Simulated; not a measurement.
The same path of CH5B + FH (9 atoms, charge 0, multiplicity 1) was run twice with different band settings. Lost on the way: B1–H2, F8–H9. Made: B1–F8, H2–H9.

All numbers below come from RKS B3LYP-D4/cc-pVDZ.

Relaxed end points:

```xyz
9
Properties=species:S:1:pos:R:3
B 0.081 -0.121 0.041
H 0.133 -0.436 1.217
C 1.397 -0.057 -0.801
H 1.590 -1.100 -1.132
H 1.309 0.543 -1.721
H 2.290 0.260 -0.240
H -1.001 -0.166 -0.492
F -0.100 1.924 0.735
H -0.110 1.555 1.592
```

```xyz
9
Properties=species:S:1:pos:R:3
B 0.000 0.659 -0.579
H 0.092 -0.387 2.370
C 1.396 0.062 -0.929
H 1.461 -1.009 -0.675
H 1.519 0.114 -2.029
H 2.238 0.607 -0.473
H -1.048 0.085 -0.766
F -0.092 1.900 -0.072
H 0.022 0.370 2.351
```

Common settings: movable images 7; climbing image yes; spring 5.0 eV/Å²; start path through a guess of the saddle point; force threshold 0.05 eV/Å; iteration limit 60; end points relaxed.

| run | optimiser | largest step |
| --- | --- | --- |
| 1 | quadratic models (default) | default |
| 2 | fire | 0.02 Å |

Task: What does each run give, and how far can it be trusted?

Result: Run 1: converged after 16 iterations, highest image 0.443 eV above the first end. A vibrational analysis at the climbing image gives one clearly imaginary mode, 1106i cm⁻¹: a first-order saddle point.
Run 2: converged after 41 iterations, highest image 0.444 eV above the first end. Another band between the same ends (7 images) ends at a top of the same energy, where a vibrational analysis finds 1 clearly imaginary mode.
The orbitals stay closed-shell, which can raise the energy where a bond breaks towards radicals; this wasn't checked here.

Wall-clock times: B3LYP-D4/cc-pVDZ relaxation (2 runs, 9 atoms), 11 to 12 s each; B3LYP-D4/cc-pVDZ vibrational analysis, 44 s; B3LYP-D4/cc-pVDZ path search (2 runs, 9 atoms), 2 to 5 min each. They ran on one thread of Intel Xeon 6975P-C (Granite Rapids). Launch command: `dft run input.yaml --threads 1 --pin off --max-ram 2048MiB --backend cpu --events-out ev --progress --plain --runs-dir out`. This isn't a like-for-like benchmark. The hosts were shared, and the program was a development build.
